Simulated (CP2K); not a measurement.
# C4H10O (SMILES CC(C)CO) at DFTB2, part 2 of 2

CP2K 2026.2. Earlier steps stand in the parts before.

## Step 3: The doublet cation, same level

mol.inp

```
&global
   project_name mol
   run_type ENERGY
   print_level MEDIUM
&end global
&force_eval
   method QS
   &dft
      charge 1
      multiplicity 2
      spin_polarized T
      &qs
         method DFTB
         eps_default 1.0E-10
         &dftb
            self_consistent T
            &parameter
               param_file_path DFTB/scc
               param_file_name scc_parameter
               uff_force_field uff_table
            &end parameter
         &end dftb
      &end qs
      &poisson
         periodic NONE
         poisson_solver ANALYTIC
      &end poisson
      &scf
         scf_guess ATOMIC
         eps_scf 1.0E-06
         max_scf 40
         &ot ON
            minimizer CG
            preconditioner FULL_SINGLE_INVERSE
         &end ot
         &outer_scf
            eps_scf 1.0E-06
            max_scf 10
         &end outer_scf
      &end scf
      &print
         &moments
            periodic F
            reference COM
            max_moment 1
         &end moments
         &mo_cubes
            nlumo 3
            nhomo -1
            write_cube F
         &end mo_cubes
         &hirshfeld OFF
         &end hirshfeld
      &end print
   &end dft
   &subsys
      &cell
         abc [angstrom] 13.6 13.9 13.8
         periodic NONE
      &end cell
      &coord
         SCALED T
         C    0.41772426   0.49277338   0.56634783
         C    0.50883456   0.50834892   0.50436957
         C    0.56648897   0.41537050   0.49226087
         C    0.48258456   0.54891727   0.40521739
         O    0.43587132   0.63949281   0.40841304
         H    0.37818750   0.55996763   0.57973188
         H    0.43707721   0.46299640   0.63709420
         H    0.36713603   0.44217626   0.53142029
         H    0.55583456   0.56160072   0.54036232
         H    0.63286397   0.42641367   0.44899275
         H    0.52197426   0.36050719   0.45599275
         H    0.58885662   0.38626259   0.56240580
         H    0.54965074   0.55964388   0.36290580
         H    0.43722426   0.49616906   0.36581884
         H    0.37202574   0.63142086   0.43692754
      &end coord
   &end subsys
&end force_eval
```

On the command line:

```bash
$ OMP_NUM_THREADS=1 cp2k.psmp mol.inp > mol.out
```

Log:

```text
CP2K| version string:                                       CP2K version 2026.2
 CP2K| Input file name                                                   mol.inp

 GLOBAL| Basis set file name                                           BASIS_SET
 GLOBAL| Potential file name                                           POTENTIAL
 GLOBAL| Coordinate file name                                      __STD_INPUT__
 GLOBAL| Method name                                                        CP2K
 GLOBAL| Project name                                                        mol
 GLOBAL| Run type                                                         ENERGY
 GLOBAL| FFT library                                                       FFTW3
 GLOBAL| Diagonalization library                                       ScaLAPACK
 GLOBAL| Global print level                                               MEDIUM
 GLOBAL| Total number of message passing processes                             1
 GLOBAL| Number of threads for this process                                    1
 GLOBAL| CPU model name                     Intel(R) Xeon(R) Processor @ 2.70GHz

 CELL| Volume [angstrom^3]:                                          2608.752000
 CELL| Vector a [angstrom]:      13.600     0.000     0.000   |a| =    13.600000
 CELL| Vector b [angstrom]:       0.000    13.900     0.000   |b| =    13.900000
 CELL| Vector c [angstrom]:       0.000     0.000    13.800   |c| =    13.800000
 CELL| Angle (b,c), alpha [degree]:                                    90.000000
 CELL| Angle (a,c), beta  [degree]:                                    90.000000
 CELL| Angle (a,b), gamma [degree]:                                    90.000000
 CELL| Numerically orthorhombic:                                             YES
 CELL| Periodicity                                                          NONE

 GENERATE|  Preliminary Number of Bonds generated:                             0
 GENERATE|  Achieved consistency in connectivity generation.

 ATOMIC KIND INFORMATION

  1. Atomic kind: C                                     Number of atoms:       4

     AE Potential information for                                         Carbon
       Gaussian exponent of the core charge distribution:               3.373250
       Electronic configuration (s p d ...):                       4   2   0   0

  2. Atomic kind: O                                     Number of atoms:       1

     AE Potential information for                                         Oxygen
       Gaussian exponent of the core charge distribution:               3.753049
       Electronic configuration (s p d ...):                       4   4   0   0

  3. Atomic kind: H                                     Number of atoms:      10

     AE Potential information for                                       Hydrogen
       Gaussian exponent of the core charge distribution:              12.500000
       Electronic configuration (s p d ...):                       1   0   0   0

 MOLECULE KIND INFORMATION

 All atoms are their own molecule, skipping detailed information

 TOTAL NUMBERS AND MAXIMUM NUMBERS

  Total number of            - Atomic kinds:                                   3
                             - Atoms:                                         15
                             - Shell sets:                                     0
                             - Shells:                                        20
                             - Primitive Cartesian functions:                  0
                             - Cartesian basis functions:                     30
                             - Spherical basis functions:                     30

  Maximum angular momentum of the orbital basis functions:                     1

  LRI_AUX Basis:
  Total number of            - Shell sets:                                     0
                             - Shells:                                        20
                             - Primitive Cartesian functions:                  0
                             - Cartesian basis functions:                     30
                             - Spherical basis functions:                     30
                               Maximum angular momentum                        1

  RI_HXC Basis:
  Total number of            - Shell sets:                                     0
                             - Shells:                                        20
                             - Primitive Cartesian functions:                  0
                             - Cartesian basis functions:                     30
                             - Spherical basis functions:                     30
                               Maximum angular momentum                        1

  AUX_FIT ADMM-Basis:
  Total number of            - Shell sets:                                     0
                             - Shells:                                        20
                             - Primitive Cartesian functions:                  0
                             - Cartesian basis functions:                     30
                             - Spherical basis functions:                     30
                               Maximum angular momentum                        1

  Nuclear Basis:
  Total number of            - Quantum atomic kinds:                           0
                             - Quantum atoms:                                  0
                             - Shell sets:                                     0
                             - Shells:                                        20
                             - Primitive Cartesian functions:                  0
                             - Cartesian basis functions:                     30
                             - Spherical basis functions:                     30
                               Maximum angular momentum                        1

 MODULE QUICKSTEP: ATOMIC COORDINATES IN ANGSTROM

   Atom Kind Element         X             Y             Z       Z(eff)     Mass
      1    1 C     6      5.681050      6.849550      7.815600   4.0000  12.0107
      2    1 C     6      6.920150      7.066050      6.960300   4.0000  12.0107
      3    1 C     6      7.704250      5.773650      6.793200   4.0000  12.0107
      4    1 C     6      6.563150      7.629950      5.592000   4.0000  12.0107
      5    2 O     8      5.927850      8.888950      5.636100   6.0000  15.9994
      6    3 H     1      5.143350      7.783550      8.000300   1.0000   1.0079
[... 7 lines of this table left out ...]
     14    3 H     1      5.946250      6.896750      5.048300   1.0000   1.0079
     15    3 H     1      5.059550      8.776750      6.029600   1.0000   1.0079

 SCF PARAMETERS         Density guess:                                    ATOMIC
                        --------------------------------------------------------
                        max_scf:                                              40
                        max_scf_history:                                       0
                        max_diis:                                              4
                        --------------------------------------------------------
                        eps_scf:                                        1.00E-06
                        eps_scf_history:                                0.00E+00
                        eps_diis:                                       0.00E+00
                        eps_eigval:                                     1.00E-05
                        --------------------------------------------------------
                        level_shift [a.u.]:                             0.000000
                        --------------------------------------------------------
                        Outer loop SCF in use
                        No variables optimised in outer loop
                        eps_scf                                         1.00E-06
                        max_scf                                               10
                        No outer loop optimization
                        step_size                                       5.00E-01

 PW_GRID| Information for grid number                                          1
 PW_GRID| Cutoff [a.u.]                                                      1.0
 PW_GRID| spherical cutoff:                                                   NO
 PW_GRID|   Bounds   1             -6       5                Points:          12
 PW_GRID|   Bounds   2             -6       5                Points:          12
 PW_GRID|   Bounds   3             -6       5                Points:          12
 PW_GRID| Volume element (a.u.^3)   10.19         Volume (a.u.^3)     17604.7313
 PW_GRID| Grid span                                                    FULLSPACE

 POISSON| Solver                                                        ANALYTIC
 POISSON| Periodicity                                                       NONE

 Extrapolation method: initial_guess

 Spin 1

 Number of electrons:                                                         16
 Number of occupied orbitals:                                                 16
 Number of molecular orbitals:                                                16

 Spin 2

 Number of electrons:                                                         15
 Number of occupied orbitals:                                                 15
 Number of molecular orbitals:                                                15

 Number of orbital functions:                                                 30
 Number of independent orbital functions:                                     30

 SCF WAVEFUNCTION OPTIMIZATION

  ----------------------------------- OT ---------------------------------------
  Minimizer      : CG                  : conjugate gradient
  Preconditioner : FULL_SINGLE_INVERSE : inversion of
                                         H + eS - 2*(Sc)(c^T*H*c+const)(Sc)^T
  Precond_solver : DEFAULT
  Line search    : 2PNT                : 2 energies, one gradient
  stepsize       :    0.08000000                  energy_gap     :    0.08000000
  eps_taylor     :   0.10000E-15                  max_taylor     :             4
  ----------------------------------- OT ---------------------------------------

  Step     Update method      Time    Convergence         Total energy    Change
  ------------------------------------------------------------------------------
     1 OT CG       0.80E-01    0.0     0.10760782       -10.3127761547 -1.03E+01
     - OT LS       0.32E+00    0.0                      -11.1798130197
     2 OT CG       0.32E+00    0.0     0.08944017       -12.7700981663 -2.46E+00
     - OT LS       0.13E+00    0.0                      -12.2697001931
     3 OT CG       0.13E+00    0.0     0.06689453       -13.2447405161 -4.75E-01
     - OT LS       0.10E+00    0.0                      -13.3921947647
[... 71 lines of this table left out ...]
     - OT LS       0.19E+00    0.0                      -13.5947468118
    40 OT CG       0.19E+00    0.0     0.00113856       -13.5947479348 -1.40E-04

  Leaving inner SCF loop after reaching    40 steps.

  Core Hamiltonian energy:                                    -13.91532518386575
  Repulsive potential energy:                                   0.20840162484105
  Electronic energy:                                            0.11217562417620
  Dispersion energy:                                            0.00000000000000

  Total energy:                                               -13.59474793484850

  outer SCF iter =    1 RMS gradient =   0.11E-02 energy =        -13.5947479348

  ----------------------------------- OT ---------------------------------------
  Minimizer      : CG                  : conjugate gradient
  Preconditioner : FULL_SINGLE_INVERSE : inversion of
                                         H + eS - 2*(Sc)(c^T*H*c+const)(Sc)^T
  Precond_solver : DEFAULT
  Line search    : 2PNT                : 2 energies, one gradient
  stepsize       :    0.08000000                  energy_gap     :    0.08000000
  eps_taylor     :   0.10000E-15                  max_taylor     :             4
  ----------------------------------- OT ---------------------------------------

  Step     Update method      Time    Convergence         Total energy    Change
  ------------------------------------------------------------------------------
     1 OT CG       0.80E-01    0.1     0.00303736       -13.5948946920 -1.47E-04
     - OT LS       0.20E+00    0.0                      -13.5954407357
     2 OT CG       0.20E+00    0.0     0.00186712       -13.5957324075 -8.38E-04
     - OT LS       0.20E+00    0.0                      -13.5960627998
     3 OT CG       0.20E+00    0.0     0.00198719       -13.5960634348 -3.31E-04
     - OT LS       0.16E+00    0.0                      -13.5963450824
[... 33 lines of this table left out ...]
     - OT LS       0.15E+00    0.0                      -13.5968903824
    21 OT CG       0.15E+00    0.0     0.00000057       -13.5968903824 -3.35E-10

  *** SCF run converged in    21 steps ***

  Core Hamiltonian energy:                                    -13.91707279976443
  Repulsive potential energy:                                   0.20840162484105
  Electronic energy:                                            0.11178079248069
  Dispersion energy:                                            0.00000000000000

  Total energy:                                               -13.59689038244269

  outer SCF iter =    2 RMS gradient =   0.57E-06 energy =        -13.5968903824
  outer SCF loop converged in   2 iterations or  120 steps

 MULLIKEN POPULATION ANALYSIS

 # Atom  Element  Kind  Atomic population (alpha,beta)   Net charge  Spin moment
      1              1           2.122782     2.082503    -0.205285     0.040279
      2              1           2.066599     1.920577     0.012824     0.146022
      3              1           2.122913     2.072283    -0.195196     0.050630
      4              1           1.999964     1.875543     0.124494     0.124421
      5              2           3.273276     2.905468    -0.178744     0.367808
      6              3           0.457213     0.457005     0.085782     0.000207
[... 7 lines of this table left out ...]
     14              3           0.469516     0.396115     0.134369     0.073400
     15              3           0.325959     0.325817     0.348224     0.000142
 # Total charge and spin        16.000000    15.000000     1.000000

 TB_DIPOLE| Dipole type                                             non-periodic
 TB_DIPOLE| Ref. Point [Bohr]      12.33727854      13.73696863      12.36138017
 TB_DIPOLE| Moment [a.u.]          -0.29289390      -0.26231939      -0.01532028
 TB_DIPOLE| Moment [Debye]         -0.74446197      -0.66674933      -0.03894027
 TB_DIPOLE| Derivative [a.u.]       0.00000000       0.00000000       0.00000000

 *** WARNING in qs_scf_post_tb.F:608 :: Printing of MO cube files not ***
 *** implemented for TB methods.                                      ***

 ENERGY| Total FORCE_EVAL ( QS ) energy [hartree]            -13.596890382442689

 MEMORY| Estimated peak process memory [MiB]                                 187

 -------------------------------------------------------------------------------
 ----                             MULTIGRID INFO                            ----
 -------------------------------------------------------------------------------
 total grid count     :             0              cutoff [a.u.]            1.00

 -------------------------------------------------------------------------------
 -                                                                             -
 -                                T I M I N G                                  -
 -                                                                             -
 -------------------------------------------------------------------------------
 SUBROUTINE                       CALLS  ASD         SELF TIME        TOTAL TIME
                                MAXIMUM       AVERAGE  MAXIMUM  AVERAGE  MAXIMUM
 CP2K                                 1  1.0    0.005    0.005    1.849    1.849
 qs_energies                          1  2.0    0.000    0.000    1.822    1.822
 scf_env_do_scf                       1  3.0    0.000    0.000    1.815    1.815
 scf_env_do_scf_inner_loop          120  4.0    0.010    0.010    1.756    1.756
 qs_scf_new_mos                     120  5.0    0.002    0.002    1.638    1.638
 qs_scf_loop_do_ot                  120  6.0    0.002    0.002    1.636    1.636
 ot_scf_mini                        120  7.0    0.003    0.003    1.514    1.514
 dbcsr_multiply_generic            3465  9.8    0.082    0.082    1.356    1.356
 make_m2s                          6930 10.8    0.042    0.042    0.671    0.671
 ot_mini                            120  8.0    0.001    0.001    0.662    0.662
 qs_ot_get_derivative               122  9.0    0.001    0.001    0.585    0.585
 qs_ot_get_p                        244  8.0    0.001    0.001    0.560    0.560
 make_images                       6930 11.8    0.087    0.087    0.436    0.436
 qs_ot_get_derivative_diag           96 10.0    0.003    0.003    0.353    0.353
 multiply_cannon                   3465 10.8    0.127    0.127    0.299    0.299
 -------------------------------------------------------------------------------

 -------------------------------------------------------------------------------
```

It took 3.3 s on 1 thread of Intel Xeon at 2.70GHz, shared host; peak memory 0.25 GiB.

## Step 4: Outcome

This closing draws on all 2 parts.

Level: DFTB2.

| quantity | value |
| --- | --- |
| singlet C4H10O: total energy | -13.96103 Eh |
| singlet C4H10O: dipole moment (from atomic charges alone) | 1.31 D |
| singlet C4H10O: HOMO energy | -5.99 eV |
| singlet C4H10O: LUMO energy | 7.00 eV |
| singlet C4H10O: HOMO–LUMO gap | 12.98 eV |
| doublet cation: total energy | -13.59689 Eh |
| vertical ionisation energy (to the doublet cation) | 9.909 eV |

What this shows: Removing an electron at fixed nuclei costs 9.91 eV (229 kcal/mol). The dipole (singlet C4H10O) comes from point charges on the atoms alone, without atomic dipoles, so it is partial.
